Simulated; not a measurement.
Related cells compared by their volume per atom.

Cell A: BN (zinc blende, F-43m), 2 atoms in the cell, k-point mesh 16×16×16 on the run's own vectors.
```
CELL_PARAMETERS angstrom
      0.00000     1.80326     1.80326
      1.80326     0.00000     1.80326
      1.80326     1.80326     0.00000
ATOMIC_POSITIONS crystal
  B  0.00000 0.00000 0.00000
  N  0.25000 0.25000 0.25000
```

Cell B: BN (wurtzite, P6₃mc), 4 atoms in the cell, k-point mesh 18×18×8 on the run's own vectors.
```
CELL_PARAMETERS angstrom
      2.54166     0.00000     0.00000
     -1.27083     2.20114     0.00000
      0.00000     0.00000     4.20360
ATOMIC_POSITIONS crystal
  B  0.66667 0.33333 0.99976
  B  0.33333 0.66667 0.49976
  N  0.66667 0.33333 0.62524
  N  0.33333 0.66667 0.12524
```

Cell C: BN (R3m), 2 atoms in the cell; this is a cell whose start was taken from, or built on, an entry of a structure database, and that this text hasn't matched to a measured one, k-point mesh 16×16×16 on the run's own vectors.
```
BN
1.0
   -1.25308     2.17040     0.00000
   -2.50616     0.00000     0.00000
   -1.25308     0.72347     3.29823
B N
1 1
Direct
  0.00030   0.00030   0.99909
  0.66726   0.66726   0.99821
```

Cell D: BN (P6₃/mmc), 4 atoms in the cell, k-point mesh 18×18×6 on the run's own vectors.
```xyz
4
Lattice="2.5065 0.0000 0.0000 -1.2532 2.1707 0.0000 0.0000 0.0000 6.6198" Properties=species:S:1:pos:R:3 pbc="T T T"
B      0.0000     1.4471     1.6549
B      1.2532     0.7236     4.9648
N      0.0000     1.4471     4.9648
N      1.2532     0.7236     1.6549
```

Computed with an electronic-structure code (plane waves, PAW), the program's default PAW set. Each column's cells are at rest at that level. The structures are the rest points that the relaxations reached, not proven lowest. The meshes named are those of the closing points.

Values (Å³):

```
cell  PBE+D3(BJ)  r2SCAN+D4 (own geometry)
----  ----------  ------------------------
A           5.86                      5.85
B           5.88                      5.86
C           8.97                      8.90
D           9.00                      8.92
```

With PBE+D3(BJ) the value is lowest for A and highest for D. With r2SCAN+D4 (own geometry) the value is lowest for A and highest for D.

The program is an electronic-structure code.
